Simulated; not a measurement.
1T (CdI2-type) VSe₂ (undistorted form, which takes a superstructure on cooling), treated with PBE (plane waves, PAW).

Numerical settings: plane-wave cutoff 520 eV, spin-polarised start, scalar-relativistic PAW data made under PBE.

Computed at the level's own relaxed cell.

Give the computed lattice parameter a and lattice parameter c.


lattice parameter a: 3.342 Å
lattice parameter c: 7.079 Å

Note: the magnetic order was assumed, not searched for or taken from measurement; for a layered or molecular solid the relaxed cell lies over 5 % above the published volume, where the minimum can be shallow; the cell comes from a level without a dispersion term, which matters for the spacing of layers, chains or molecules; the volume lies 15 % above that of the published cell.

Computed values are for the static lattice.

The program is a code for electronic structure.
